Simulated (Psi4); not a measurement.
# CH3FN2 (SMILES [H]/N=C(/N)F): a chain of runs, part 2 of 2

Psi4 1.11. The steps go on from the part before.

### Step 4. Outcome

What follows sums up all 2 parts.

```
                                                                      quantity             value
                                  run 1, MP2/6-311G**: total energy at the end     -248.70957 Eh
              run 1, MP2/6-311G**: correlation energy (4 core orbitals frozen)        -692.4 mEh
                                       run 2, MP2/6-311G**: correlation energy        -692.4 mEh
                               run 2, MP2/6-311G**: lowest harmonic wavenumber          384 cm⁻¹
                              run 2, MP2/6-311G**: highest harmonic wavenumber         3756 cm⁻¹
                                        run 2, MP2/6-311G**: zero-point energy      135.3 kJ/mol
run 2, MP2/6-311G**: ideal-gas entropy at 298.15 K (symmetry number 1 as used)  65.5 cal/(mol K)
```

The optimisation (run 1, MP2/6-311G**) took 7 steps and changed the energy by -0.018 eV. All 15 modes (run 2, MP2/6-311G**) are real, so the shape is a minimum at this level.

Cost: of two timed runs behind this (inputs of 7 atoms), the shorter took 32 s of wall time and the longer 2.3 min, on one thread of AMD EPYC 7R43 (Zen 3). Launch command of the longer: `psi4 -i job.in -o job.out -n 1`. The hosts were shared with other jobs.
